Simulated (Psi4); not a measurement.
# BHLYP/def2-SVPD run of S2F2 (Thio-thionyl fluoride)

Aim: the vertical electron affinity of S2F2 (Thio-thionyl fluoride) at BHLYP/def2-SVPD, from 2 runs. 

The calculation is run with Psi4 1.11.

1 further run of the same task is left out (set aside as unsound or not needed).

## (1) The molecule

S2F2 has 4 atoms, charge 0, and is taken as a singlet. As SMILES, `FS(F)=S`. Geometry: relaxed at PBE0-D4/def2-TZVP.

Bond lengths: F1–S2 1.606 Å, S2–F3 1.606 Å, S2–S4 1.859 Å. Angles: F1–S2–F3 92.0°, F1–S2–S4 107.9°, F3–S2–S4 107.9°.

## (2) Energy and gradient at BHLYP/def2-SVPD

run.py

```python
import psi4

psi4.set_memory('2200 MB')
psi4.set_num_threads(1)
psi4.set_output_file('run.log', False)

mol = psi4.geometry("""
0 1
F      0.734930     0.336790     1.199050
S     -0.480890    -0.090070     0.240730
F      0.313460    -1.382440    -0.286190
S     -0.567510     1.135710    -1.153590
units angstrom
symmetry c1
no_reorient
no_com
""")

psi4.set_options({
    'puream': True,
    'e_convergence': 1e-09,
    'd_convergence': 1e-08,
    'scf_type': 'pk',
    'dft_radial_points': 99,
    'dft_spherical_points': 590,
})

e_tot, wfn = psi4.gradient('bhhlyp/def2-SVPD', molecule=mol, return_wfn=True)
psi4.oeprop(wfn, 'MAYER_INDICES', 'MULLIKEN_CHARGES', 'WIBERG_LOWDIN_INDICES', title='BHHLYP')
print('gradient / Eh bohr^-1')
print(e_tot.np.round(6))
print(f'energy = {wfn.energy():.10f} Eh')
for k, v in sorted(psi4.core.scalar_variables().items()):
    print(f'{k:45s} {v:18.10f}')
```

Launch:

```bash
$ python run.py
```

run.log:

```text
[...]
  Running in c1 symmetry.
[...]
  Nuclear repulsion =  240.671041710624763
[...]
  Multiplicity = 1
[...]
  Nalpha       = 25
  Nbeta        = 25
[...]
    Number of basis functions: 100
[...]
   @RKS iter   1:  -995.43972299908512    1.63990e-01   4.98970e-03 DIIS/ADIIS
[...]
   @RKS iter  11:  -995.54206282789914   -2.38742e-11   9.83317e-09 DIIS
[...]
    Orbital Energies [Eh]
    ---------------------
    Doubly Occupied:
       1A    -90.288299     2A    -90.063260     3A    -25.375181
       4A    -25.375165     5A     -8.566632     6A     -8.369495
       7A     -6.429487     8A     -6.428656     9A     -6.421380
      10A     -6.233044    11A     -6.226873    12A     -6.225010
      13A     -1.439198    14A     -1.382321    15A     -0.991365
      16A     -0.787800    17A     -0.682367    18A     -0.647437
      19A     -0.620881    20A     -0.578736    21A     -0.558539
      22A     -0.551415    23A     -0.442004    24A     -0.368268
      25A     -0.343034
[...]
  @RKS Final Energy:  -995.54206282789914
   => Energetics <=
    Nuclear Repulsion Energy =            240.6710417106247633
    One-Electron Energy =               -1855.0337468072773390
    Two-Electron Energy =                 655.9736705097853928
    DFT Exchange-Correlation Energy =     -37.1530282410320964
    Empirical Dispersion Energy =           0.0000000000000000
    VV10 Nonlocal Energy =                  0.0000000000000000
    Total Energy =                       -995.5420628278991444
[...]
 Multipole Moments:
 ------------------------------------------------------------------------------------
     Multipole            Electronic (a.u.)      Nuclear  (a.u.)        Total (a.u.)
 ------------------------------------------------------------------------------------
 L = 1.  Multiply by 2.5417464519 to convert [e a0] to [Debye]
 Dipole X            :         13.4257483          -13.8684922           -0.4427439
 Dipole Y            :        -13.8298253           13.8316425            0.0018172
 Dipole Z            :         12.1989721          -12.0753877            0.1235844
 Magnitude           :                                                    0.4596722
[...]
  -Total Gradient:
     Atom            X                  Y                   Z
    ------   -----------------  -----------------  -----------------
       1       -0.009847187962    -0.002616320617    -0.006054901933
       2        0.017313933808     0.001350795547    -0.006467372865
       3       -0.007057957689     0.008738254224     0.003756694537
       4       -0.000401919189    -0.007487431359     0.008780658659
[...]
  Mulliken Charges: (a.u.)
   Center  Symbol    Alpha    Beta     Spin     Total
       1     F     4.70512  4.70512  0.00000 -0.41024
       2     S     7.49945  7.49945  0.00000  1.00110
       3     F     4.70512  4.70512  0.00000 -0.41024
       4     S     8.09031  8.09031  0.00000 -0.18062
   Total alpha = 25.00000, Total beta = 25.00000, Total charge =  0.00000
  Mayer Bond Indices:
[...]
```

On the terminal:

```text
gradient / Eh bohr^-1
[[-0.009847 -0.002616 -0.006055]
 [ 0.017314  0.001351 -0.006467]
 [-0.007058  0.008738  0.003757]
 [-0.000402 -0.007487  0.008781]]
energy = -995.5420628279 Eh
CURRENT ENERGY                                   -995.5420628279
CURRENT REFERENCE ENERGY                         -995.5420628279
DD SOLVATION ENERGY                                 0.0000000000
DFT FUNCTIONAL TOTAL ENERGY                      -995.5420628279
DFT TOTAL ENERGY                                 -995.5420628279
DFT VV10 ENERGY                                     0.0000000000
DFT XC ENERGY                                     -37.1530282410
GRID ELECTRONS ALPHA                               24.9999980976
GRID ELECTRONS BETA                                24.9999980976
GRID ELECTRONS TOTAL                               49.9999961952
NUCLEAR REPULSION ENERGY                          240.6710417106
ONE-ELECTRON ENERGY                             -1855.0337468073
PCM POLARIZATION ENERGY                             0.0000000000
PE ENERGY                                           0.0000000000
SCF ITERATION ENERGY                             -995.5420628279
SCF ITERATIONS                                     11.0000000000
SCF TOTAL ENERGY                                 -995.5420628279
TWO-ELECTRON ENERGY                               655.9736705098
XC GRID RADIAL POINTS                              99.0000000000
XC GRID SPHERICAL POINTS                          590.0000000000
XC GRID TOTAL POINTS                           226780.0000000000
```

Run time: 30 s. Hardware: 1 thread of Intel Xeon Platinum 8175M at 2.50GHz (Skylake/Cascade Lake), shared host; peak memory 0.97 GiB.

## (3) The doublet anion at the same level

calc.inp

```
memory 2.2 GB

molecule molecule1 {
  -1 2
  F      0.734930     0.336790     1.199050
  S     -0.480890    -0.090070     0.240730
  F      0.313460    -1.382440    -0.286190
  S     -0.567510     1.135710    -1.153590
  units angstrom
  symmetry c1
  no_reorient
  no_com
}

set globals {
  basis                def2-SVPD
  reference            uks
  puream               true
  e_convergence        1e-09
  d_convergence        1e-08
  scf_type             pk
  dft_radial_points    99
  dft_spherical_points 590
  maxiter              100
}

energy_value, wavefunction = gradient("bhhlyp", return_wfn=True)
oeprop(wavefunction, "MAYER_INDICES", "WIBERG_LOWDIN_INDICES", "LOWDIN_CHARGES")
```

Launch:

```bash
$ psi4 -n 1 calc.inp calc.out
```

calc.out:

```text
[...]
  Running in c1 symmetry.
[...]
  Nuclear repulsion =  240.671041710624763
[...]
  Multiplicity = 2
[...]
  Nalpha       = 26
  Nbeta        = 25
[...]
    Number of basis functions: 100
[...]
   @UKS iter   1:  -995.43520786374086    1.68505e-01   5.10459e-03 DIIS/ADIIS
[...]
   @UKS iter  15:  -995.55163283775244   -2.72848e-12   4.09668e-09 DIIS
[...]
   @S^2 Observed:                7.573792838E-01
[...]
    Orbital Energies [Eh]
    ---------------------
    Alpha Occupied:
       1A    -89.990515     2A    -89.813858     3A    -25.131648
       4A    -25.131633     5A     -8.274679     6A     -8.119962
       7A     -6.139804     8A     -6.137068     9A     -6.130057
      10A     -5.983690    11A     -5.977656    12A     -5.976825
      13A     -1.204880    14A     -1.151176    15A     -0.745862
      16A     -0.551320    17A     -0.462163    18A     -0.413461
      19A     -0.389268    20A     -0.348333    21A     -0.332498
      22A     -0.321341    23A     -0.200406    24A     -0.151142
      25A     -0.110960    26A      0.031493
    Alpha Virtual:
[...]
  @UKS Final Energy:  -995.55163283775244
   => Energetics <=
    Nuclear Repulsion Energy =            240.6710417106247633
    One-Electron Energy =               -1867.6007265325274602
    Two-Electron Energy =                 668.7065854460232686
    DFT Exchange-Correlation Energy =     -37.3285334618729365
    Empirical Dispersion Energy =           0.0000000000000000
    VV10 Nonlocal Energy =                  0.0000000000000000
    Total Energy =                       -995.5516328377524360
[...]
 Multipole Moments:
 ------------------------------------------------------------------------------------
     Multipole            Electronic (a.u.)      Nuclear  (a.u.)        Total (a.u.)
 ------------------------------------------------------------------------------------
 L = 1.  Multiply by 2.5417464519 to convert [e a0] to [Debye]
 Dipole X            :         14.2434987          -13.8684922            0.3750065
 Dipole Y            :        -14.5168540           13.8316425           -0.6852115
 Dipole Z            :         12.7621919          -12.0753877            0.6868042
 Magnitude           :                                                    1.0401176
[...]
  -Total Gradient:
     Atom            X                  Y                   Z
    ------   -----------------  -----------------  -----------------
       1       -0.082394988945    -0.000781689770    -0.033476859071
       2        0.157503462740    -0.009714838157    -0.033450276218
       3       -0.068849358797     0.054467231234     0.014252885170
       4       -0.006253054039    -0.043985670472     0.052689864885
[...]
```

It took 53 s on 1 thread of Intel Xeon Platinum 8175M at 2.50GHz (Skylake/Cascade Lake), shared host; peak memory 0.97 GiB.

## (4) Results

At BHLYP/def2-SVPD:

| quantity | value |
| --- | --- |
| singlet S2F2: total energy | -995.54206 Eh |
| singlet S2F2: dipole moment | 1.17 D |
| singlet S2F2: HOMO energy | -9.33 eV |
| singlet S2F2: LUMO energy | -1.39 eV |
| singlet S2F2: HOMO–LUMO gap | 7.95 eV |
| singlet S2F2: largest force on an atom | 0.953 eV/Å |
| doublet anion: total energy | -995.55163 Eh |
| doublet anion: HOMO energy (highest over α and β) | 0.86 eV |
| doublet anion: LUMO energy (lowest over α and β) | 4.58 eV |
| doublet anion: ⟨S²⟩ | 0.757 |
| doublet anion: largest force on an atom | 8.295 eV/Å |
| vertical electron affinity (to the doublet anion) | 0.260 eV |

In words: At fixed nuclei the extra electron is bound by 0.26 eV (25.1 kJ/mol). The largest force (singlet S2F2) is 0.95 eV/Å: the shape isn't a stationary point for this species at this level. The HOMO (doublet anion) lies at positive energy, 0.86 eV; only total energies tell whether the electron is bound.
